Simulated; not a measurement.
Input file for the program: R-CCSD(T)/aug-cc-pVTZ on NH3 (SMILES N) with ghost functions, monomers drawn apart or pushed together.

Input:
```yaml
crystal:
  periodic: [false, false, false]
  atoms:
    - {symbol: N, position_ang: [-0.16830280, -0.11107871, 0.05894854]}
    - {symbol: H, position_ang: [-0.71802035, 0.65433337, -0.31429289]}
    - {symbol: H, position_ang: [0.74830942, -0.06501368, -0.37131819]}
    - {symbol: H, position_ang: [-0.60370280, -0.97437965, -0.24516429]}
basis:
  gaussian:
    orbitals: aug-cc-pVTZ
    ghost_atoms:
      - {symbol: H, position_ang: [0.11824183, 0.10722542, 4.75775652]}
      - {symbol: H, position_ang: [0.16354972, 0.14175459, 5.50360127]}
magnetization: {spin_polarized: false}
correlation: {method: ccsd_t, electrons: outside_noble_gas}
scf: {lower_state_search: off}
```

Program output:

```
WARN dft: RAYON_NUM_THREADS=1 ignored (pool sized by the plan → 1); use --threads N
Functional definition: HF
these checks for a lower state are left out or cut short: stability, starts, cluster_reference, orbital_swaps, neighbouring_geometries, increment
integrals: 0.42 GiB planned
872 factors; integrals over basis functions are off by at most 1.7e-3 eV
mean field: 0.24 GiB planned
mean field evaluation 1: about -1527.8282 eV, gradient 3.2e1 eV
mean field evaluation 2: about -1527.8284 eV, gradient 3.2e1 eV
mean field evaluation 4: about -1529.8192 eV, gradient 1.6e0 eV
mean field evaluation 8: about -1529.8311 eV, gradient 7.3e-4 eV
mean field -1529.83112622 eV, -56.2202569319 hartree, gradient 9.8e-7 eV, S^2 0.000000; 0 other end points of the search recorded, 0 dependent functions left out
1 core orbitals not correlated
reference -1529.83112622 eV, -56.2202569319 hartree; 4, 4 occupied and 156, 156 virtual orbitals, 872 factors
second order -6.53794797 eV of doubles, -0.00000000 eV of singles
coupled cluster: 1.12 GiB planned
cycle   1  -6.69638175 eV  change   -1.6e-1 eV  update   4.3e-2
cycle   2  -6.83169639 eV  change   -1.4e-1 eV  update   1.2e-2
cycle   3  -6.85651022 eV  change   -2.5e-2 eV  update   5.1e-3
cycle   4  -6.85520961 eV  change    1.3e-3 eV  update   1.2e-3
cycle   5  -6.85528713 eV  change   -7.8e-5 eV  update   5.1e-4
cycle   6  -6.85529111 eV  change   -4.0e-6 eV  update   1.4e-4
cycle   7  -6.85524685 eV  change    4.4e-5 eV  update   5.3e-5
cycle   8  -6.85524258 eV  change    4.3e-6 eV  update   2.2e-5
cycle   9  -6.85524190 eV  change    6.8e-7 eV  update   8.5e-6
perturbative correction -0.22699678 eV, -0.0083419777 hartree
Total energy: -1536.91336490 eV, -56.4805244029 hartree
Checks for a lower state left out: stability, starts, cluster_reference, orbital_swaps, neighbouring_geometries, increment
```

Self-consistency was reached.

Cost: around 19 core-seconds (rough).
